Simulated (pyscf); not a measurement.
methane (CH₄) + ammonia (NH₃) -> methylamine (H₃C–NH₂) + hydrogen (H₂), a four-centre exchange (singlet surface; C–H, H–N broken, C–N, H–H formed). PySCF, gas phase, ωB97X-D3(BJ)/def2-SVP geometries. Energies in eV from the separated reactants.

Small-basis levels: PySCF, no dispersion term, spherical d functions. AM1 to PM7: differences of heats of formation from MOPAC, which are fitted to 298 K values and so differ in kind from electronic energies by zero-point and thermal terms. GFN2-xTB: tblite. Cost: rough CPU time at the saddle relative to B3LYP/6-31G*, from one job on a shared machine.

```csv
level,barrier,reaction energy,cost
BP86/6-31G*,4.76,+0.98,1
B3LYP/LANL2DZ,?,+1.17,0.9
M06-2X/6-31G*,?,+0.98,2
PBE/def2-SVP,4.64,+1.00,2
GFN2-xTB,4.77,+0.85,–
AM1,5.42,+0.26,–
PM3,4.97,-0.07,–
ωB97M-D3(BJ)/def2-TZVP,?,+1.14,–
```

Task: Complete the blanks.

Result: 
- B3LYP/LANL2DZ, barrier: 5.15
- M06-2X/6-31G*, barrier: 5.30
- ωB97M-D3(BJ)/def2-TZVP, barrier: 5.21

Against the last row the barrier runs from -0.57 (PBE/def2-SVP) to +0.21 eV (AM1). ωB97M-D3(BJ)/def2-TZVP has limits of its own. The same reactants have a lower exit, to CH₃• + H• + NH₃ (no saddle counted: cutting one bond costs +4.87 eV at ωB97M-D3(BJ)/def2-TZVP, against +5.21 eV here). One saddle was located; it need not be the lowest between these sides.
